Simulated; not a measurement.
Compare A (`CC1(F)C=C1`) with its isomer B (`FC1=CCC1`).

Computed with an electronic-structure code on PBE0-D4/def2-TZVP structures; ΔE is electronic, products minus reactants. CBS: MP2 limit from def2 TZ/QZ plus the TZ coupled-cluster correction, frozen cores. Functionals use def2-TZVPP. B3LYP here is the variant with VWN-RPA as its local correlation; programs differ in this.

Q: Which is lower in electronic energy at CCSD(T)/CBS, and by how much? (Best estimate.)

A: the program gave: B, by 74.1 kJ/mol.

Q: Give E(B) − E(A) in kJ/mol with B2PLYP, MP2/def2-TZVPP, ωB97M-V, B3LYP-D4, B3LYP, LDA (SPW92), PBE0-D4. (Estimate.)

A: The calculation gave: B2PLYP -72.2, MP2/def2-TZVPP -74.8, ωB97M-V -72.5, B3LYP-D4 -71.3, B3LYP -70.5, LDA (SPW92) -83.4, PBE0-D4 -78.9. None reverses the order clearly.

Q: Does the order hold for the free energy at 298.15 K (harmonic terms from PBE0-D4)? (Estimate.)

A: The calculation gave: Yes: G(B) − G(A) = -65.2 kJ/mol.

Largest T1 diagnostic: 0.011.

From BLYP to BHLYP (50 % exact exchange), in def2-TZVPP and without D4, E(B) − E(A) moves by −5.4 kJ/mol. Leaving LDA and LC-ωPBE aside and taking each functional with its dispersion term where it has one, the values, not all of them listed here, spread over 10.9 kJ/mol, from PBE-QIDH to BLYP-D4. LDA lies −7.2 kJ/mol from PBE without D4.

Wall-clock times of runs on species here (10 atoms): LC-wPBE/def2-TZVPP single point, 3.8 s; B3LYP-D4/def2-TZVPP single point (2 runs), 7 to 9.5 s each; wB97M-V/def2-TZVPP single point (2 runs), 17 to 25 s each; PBE0-D4/def2-TZVP vibrational analysis (2 runs), 3.4 to 5 min each. They ran on 2 threads of Arm Neoverse V1 (where recorded). Some hosts were shared with other jobs. The program was a development build.
